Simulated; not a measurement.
C$_{4}$H$_{8}$O, SMILES `C/C=C\OC`, charge 0, multiplicity 1.

Question: Give a relaxed structure at PBE0-D4/def2-TZVP (the Gaussian-basis code of the program). (An estimate is asked.)

Answer: Computed: 
Cartesian coordinates in Å:
```
C -1.880 -0.013 -0.990
C -0.834 0.949 -0.545
C 0.262 0.628 0.135
O 0.540 -0.639 0.524
C 1.838 -0.830 1.034
H -2.847 0.210 -0.527
H -1.611 -1.037 -0.731
H -2.029 0.039 -2.073
H -0.964 2.000 -0.777
H 0.991 1.380 0.431
H 1.903 -1.866 1.363
H 2.031 -0.171 1.889
H 2.599 -0.650 0.266
```
This is one stationary point; other conformers may exist.

Wall time of a run on this molecule: PBE0-D4/def2-TZVP vibrational analysis, 59 s. It ran on 4 threads of AMD EPYC 9R45. Shared host; development build.
